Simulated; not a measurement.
Input for the program: R-CCSD(T)/aug-cc-pVTZ on CH4O (SMILES CO).

Input:
```yaml
crystal:
  periodic: [false, false, false]
  atoms:
    - {symbol: C, position_ang: [-0.20611449, -0.59770118, 3.69567389]}
    - {symbol: O, position_ang: [-0.33819690, 0.72278548, 3.19876118]}
    - {symbol: H, position_ang: [-0.98209418, -1.26735530, 3.30587407]}
    - {symbol: H, position_ang: [-0.31271587, -0.54656216, 4.77879862]}
    - {symbol: H, position_ang: [0.77524923, -1.03068876, 3.46765230]}
    - {symbol: H, position_ang: [-0.24588135, 0.69338326, 2.23819135]}
basis:
  gaussian:
    orbitals: aug-cc-pVTZ
magnetization: {spin_polarized: false}
correlation: {method: ccsd_t, electrons: outside_noble_gas}
scf: {lower_state_search: off}
```

Output:

```
WARN dft: RAYON_NUM_THREADS=2 ignored (pool sized by the plan → 2); use --threads N
Functional definition: HF
these checks for a lower state are left out or cut short: stability, starts, cluster_reference, orbital_swaps, neighbouring_geometries, increment
integrals: 0.65 GiB planned
1043 factors; integrals over basis functions are off by at most 1.2e-3 eV
mean field: 0.42 GiB planned
mean field evaluation 1: about -3129.8728 eV, gradient 3.1e1 eV
mean field evaluation 2: about -3129.8728 eV, gradient 3.1e1 eV
mean field evaluation 4: about -3131.7864 eV, gradient 2.7e0 eV
mean field evaluation 8: about -3131.8081 eV, gradient 1.3e-4 eV
mean field -3131.80808767 eV, -115.0918244062 hartree, gradient 2.7e-6 eV, S^2 0.000000; 0 other end points of the search recorded, 0 dependent functions left out
2 core orbitals not correlated
reference -3131.80808767 eV, -115.0918244062 hartree; 7, 7 occupied and 175, 175 virtual orbitals, 1043 factors
second order -11.89375447 eV of doubles, -0.00000000 eV of singles
coupled cluster: 2.00 GiB planned
cycle   1  -12.05001326 eV  change   -1.6e-1 eV  update   6.5e-2
cycle   2  -12.31752715 eV  change   -2.7e-1 eV  update   1.8e-2
cycle   3  -12.37484460 eV  change   -5.7e-2 eV  update   8.5e-3
cycle   4  -12.37006403 eV  change    4.8e-3 eV  update   1.8e-3
cycle   5  -12.37011363 eV  change   -5.0e-5 eV  update   7.2e-4
cycle   6  -12.37039618 eV  change   -2.8e-4 eV  update   2.3e-4
cycle   7  -12.37031272 eV  change    8.3e-5 eV  update   8.4e-5
cycle   8  -12.37028001 eV  change    3.3e-5 eV  update   2.8e-5
cycle   9  -12.37028457 eV  change   -4.6e-6 eV  update   1.0e-5
perturbative correction -0.43227345 eV, -0.0158857564 hartree
Total energy: -3144.61064569 eV, -115.5623097356 hartree
Checks for a lower state left out: stability, starts, cluster_reference, orbital_swaps, neighbouring_geometries, increment
```

Self-consistency was reached.

Cost: about 21 core-seconds (a rough figure).
